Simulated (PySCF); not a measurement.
Predicted microwave data (PBE0-D3(BJ)/def2-SVP geometry optimisation, gas phase (PySCF 2.14.0)) for one isomer of C3H3F3:

```
Rotational constants : A = 8542, B = 1881, C = 1630 MHz
Dipole components    : |μa| = 0.36 D, |μb| = 0.07 D, |μc| = 1.30 D
Inertial defect      : -17.68 u·Å²
κ                    : -0.93
```

Problem. Which candidate fits, each taken in the one conformer that was computed?
A. 3,3,3-trifluoropropene (`C=CC(F)(F)F`)
B. `F[C@H]1CC1(F)F`
C. `[F:1]/[CH:2]=[C:3](/[F:4])[CH2:5][F:6]` with C2–C3–C5–F6 115°
D. `[F:1]/[CH:2]=[CH:3]/[CH:4]([F:5])[F:6]` with C2–C3–C4–F5 -122°
E. `[F:1]/[CH:2]=[C:3](\[F:4])[CH2:5][F:6]` with C2–C3–C5–F6 2°

Solution. D. It is F/C=C/C(F)F, a near-prolate asymmetric top, point group C1. The candidates at the same level (rigid rotor, commonest isotopes):

| SMILES | A (MHz) | B (MHz) | C (MHz) | μa (D) | μb (D) | μc (D) | Δ (u·Å²) | point group | rotor |
| --- | --- | --- | --- | --- | --- | --- | --- | --- | --- |
| F/C=C(\F)CF | 5736 | 2479 | 1750 | 1.47 | 0.34 | 0.05 | -3.22 | – | asymmetric top |
| C=CC(F)(F)F | 5476 | 2959 | 2883 | 2.14 | 0.64 | 0.00 | -87.79 | Cs | near-prolate asymmetric top |
| F/C=C/C(F)F | 8542 | 1881 | 1630 | 0.36 | 0.07 | 1.30 | -17.68 | C1 | near-prolate asymmetric top |
| F/C=C(/F)CF | 4917 | 2676 | 1861 | 1.20 | 0.23 | 1.19 | -20.06 | C1 | asymmetric top |
| F[C@H]1CC1(F)F | 5858 | 3058 | 2646 | 0.29 | 1.91 | 0.68 | -60.53 | C1 | asymmetric top |

`F/C=C(\F)CF` has A 33 % too low; `F/C=C(/F)CF` has A 42 % too low; `F[C@H]1CC1(F)F` has B 63 % too high; `C=CC(F)(F)F` has C 77 % too high. No structure here is proved a minimum.

Timing: 5 timed runs behind this (PBE0-D3(BJ)/def2-SVP geometry optimisation; inputs of 9 atoms) took 25 to 56 s of wall time each (median 37 s), on one thread of various Arm Neoverse and Intel Xeon processors. The hosts were shared with other jobs.
